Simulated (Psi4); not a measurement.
# NH3 (ammonia) at PBE/aug-cc-pVQZ (density fitting, sweep point 3)

What is the vertical singlet–triplet gap of NH3 (ammonia) at PBE/aug-cc-pVQZ (density fitting, sweep point 3)? The job is set up through a Python script.

The calculation is run with Psi4 1.11.

**1. The structure to begin with**

The species is NH3 (4 atoms), meant as a singlet with charge 0. SMILES: `N`. The shape is that of a PBE0-D4/def2-TZVP optimisation.

Bond lengths: N1–H2 1.013 Å, N1–H3 1.013 Å, N1–H4 1.013 Å. Angles: H2–N1–H3 107.1°, H2–N1–H4 107.1°, H3–N1–H4 107.1°.

**2. A single-point energy at PBE/aug-cc-pVQZ (density fitting, sweep point 3)**

h3n.py reads:

```python
import psi4

psi4.set_memory(1600000000)
psi4.set_num_threads(1)
psi4.set_output_file('psi4.out', False)

mol = psi4.geometry("""
0 1
N     -0.069910     0.249470     0.110930
H      0.490470    -0.301820     0.749180
H     -0.887480    -0.301940    -0.118910
H      0.466920     0.354280    -0.741200
symmetry c1
""")

psi4.set_options(dict(basis='aug-cc-pVQZ', puream=True, scf_type='df', dft_radial_points=99, dft_spherical_points=590))

E = psi4.energy("pbe")
print(f'pbe energy: {E:.10f} Eh')
for k, v in sorted(psi4.core.scalar_variables().items()):
    print(f'{k:45s} {v:18.10f}')
```

The run is started by

```
$ python h3n.py
```

psi4.out:

```text
[...]
  Running in c1 symmetry.
[...]
  Nuclear repulsion =   11.949539011427511
[...]
  Multiplicity = 1
[...]
  Nalpha       = 5
  Nbeta        = 5
[...]
    Number of basis functions: 218
[...]
   @DF-RKS iter   1:   -56.15710526991613   -5.64453e-02   4.36205e-03 DIIS/ADIIS
[...]
   @DF-RKS iter   7:   -56.51558056861197   -1.15331e-07   7.44342e-08 DIIS
[...]
    Orbital Energies [Eh]
    ---------------------
    Doubly Occupied:
       1A    -13.961604     2A     -0.778447     3A     -0.416093
       4A     -0.416089     5A     -0.226249
[...]
  @DF-RKS Final Energy:   -56.51558056861197
   => Energetics <=
    Nuclear Repulsion Energy =             11.9495390114275111
    One-Electron Energy =                 -99.6553640922723503
    Two-Electron Energy =                  39.1377845821353674
    DFT Exchange-Correlation Energy =      -7.9475400699024883
    Empirical Dispersion Energy =           0.0000000000000000
    VV10 Nonlocal Energy =                  0.0000000000000000
    Total Energy =                        -56.5155805686119663
[...]
 Multipole Moments:
 ------------------------------------------------------------------------------------
     Multipole            Electronic (a.u.)      Nuclear  (a.u.)        Total (a.u.)
 ------------------------------------------------------------------------------------
 L = 1.  Multiply by 2.5417464519 to convert [e a0] to [Debye]
 Dipole X            :         -0.0735783            0.2156503            0.1420719
 Dipole Y            :          0.2625457           -0.7695439           -0.5069982
 Dipole Z            :          0.1167441           -0.3421840           -0.2254400
 Magnitude           :                                                    0.5727607
[...]
```

On the terminal:

```text
pbe energy: -56.5155805686 Eh
CURRENT ENERGY                                    -56.5155805686
CURRENT REFERENCE ENERGY                          -56.5155805686
DD SOLVATION ENERGY                                 0.0000000000
DFT FUNCTIONAL TOTAL ENERGY                       -56.5155805686
DFT TOTAL ENERGY                                  -56.5155805686
DFT VV10 ENERGY                                     0.0000000000
DFT XC ENERGY                                      -7.9475400699
GRID ELECTRONS ALPHA                                4.9999999787
GRID ELECTRONS BETA                                 4.9999999787
GRID ELECTRONS TOTAL                                9.9999999574
NUCLEAR REPULSION ENERGY                           11.9495390114
ONE-ELECTRON ENERGY                               -99.6553640923
PCM POLARIZATION ENERGY                             0.0000000000
PE ENERGY                                           0.0000000000
SCF ITERATION ENERGY                              -56.5155805686
SCF ITERATIONS                                      7.0000000000
SCF TOTAL ENERGY                                  -56.5155805686
TWO-ELECTRON ENERGY                                39.1377845821
XC GRID RADIAL POINTS                              99.0000000000
XC GRID SPHERICAL POINTS                          590.0000000000
XC GRID TOTAL POINTS                           227107.0000000000
```

It took 28 s on 1 thread of Intel Xeon at 2.70GHz, shared host; peak memory 1.1 GiB.

**3. The triplet**

run.py reads:

```python
import psi4

psi4.set_memory('1600 MB')
psi4.set_num_threads(1)
psi4.core.set_output_file('h3n.out', False)

geom = psi4.geometry("""
0 3
N     -0.069910     0.249470     0.110930
H      0.490470    -0.301820     0.749180
H     -0.887480    -0.301940    -0.118910
H      0.466920     0.354280    -0.741200
symmetry c1
""")

options = {'basis': 'aug-cc-pVQZ', 'reference': 'uks', 'puream': True, 'scf_type': 'df', 'dft_radial_points': 99, 'dft_spherical_points': 590, 'maxiter': 100}
psi4.set_options(options)

energy_value = psi4.energy('pbe', molecule=geom)
print(f'total energy {energy_value:.8f} hartree = {energy_value * 27.211386:.5f} eV')
```

The run is started by

```
$ python run.py
```

h3n.out:

```text
[...]
  Running in c1 symmetry.
[...]
  Nuclear repulsion =   11.949539011427511
[...]
  Multiplicity = 3
[...]
  Nalpha       = 6
  Nbeta        = 4
[...]
    Number of basis functions: 218
[...]
   @DF-UKS iter   1:   -56.16776592796902   -6.71060e-02   2.53624e-03 DIIS/ADIIS
[...]
   @DF-UKS iter   7:   -56.29122012285133   -1.15973e-07   1.95522e-07 DIIS
[...]
   @S^2 Observed:                2.001782034E+00
[...]
    Orbital Energies [Eh]
    ---------------------
    Alpha Occupied:
       1A    -14.175515     2A     -0.958190     3A     -0.572077
       4A     -0.572073     5A     -0.468381     6A     -0.095990
    Alpha Virtual:
       7A     -0.037049     8A     -0.037048     9A     -0.008723
      10A      0.019004    11A      0.022927    12A      0.022928
      13A      0.046957    14A      0.046957    15A      0.066102
      16A      0.066103    17A      0.074058    18A      0.147485
      19A      0.178084    20A      0.178085    21A      0.179310
      22A      0.192185    23A      0.192186    24A      0.196597
      25A      0.239265    26A      0.239265    27A      0.246840
[...]
  @DF-UKS Final Energy:   -56.29122012285133
   => Energetics <=
    Nuclear Repulsion Energy =             11.9495390114275111
    One-Electron Energy =                 -97.9021096452018469
    Two-Electron Energy =                  37.4614630362768253
    DFT Exchange-Correlation Energy =      -7.8001125253538097
    Empirical Dispersion Energy =           0.0000000000000000
    VV10 Nonlocal Energy =                  0.0000000000000000
    Total Energy =                        -56.2912201228513283
[...]
 Multipole Moments:
 ------------------------------------------------------------------------------------
     Multipole            Electronic (a.u.)      Nuclear  (a.u.)        Total (a.u.)
 ------------------------------------------------------------------------------------
 L = 1.  Multiply by 2.5417464519 to convert [e a0] to [Debye]
 Dipole X            :         -0.3239373            0.2156503           -0.1082870
 Dipole Y            :          1.1559341           -0.7695439            0.3863902
 Dipole Z            :          0.5139896           -0.3421840            0.1718056
 Magnitude           :                                                    0.4365096
[...]
```

The script printed:

```text
total energy -56.29122012 hartree = -1531.76212 eV
```

It took 49 s on 1 thread of Intel Xeon at 2.70GHz, shared host; peak memory 1.1 GiB.

**4. Outcome**

At PBE/aug-cc-pVQZ (density fitting, sweep point 3):

| quantity | value |
| --- | --- |
| singlet: total energy | -56.51558 Eh |
| singlet: dipole moment | 1.46 D |
| singlet: HOMO energy | -6.16 eV |
| singlet: LUMO energy | -0.72 eV |
| singlet: HOMO–LUMO gap | 5.43 eV |
| triplet: total energy | -56.29122 Eh |
| triplet: dipole moment | 1.11 D |
| triplet: HOMO energy (highest over α and β) | -2.61 eV |
| triplet: ⟨S²⟩ | 2.002 |
| vertical energy of the triplet above the singlet | 6.105 eV |

At this shape the triplet lies 6.11 eV (141 kcal/mol) above the singlet.
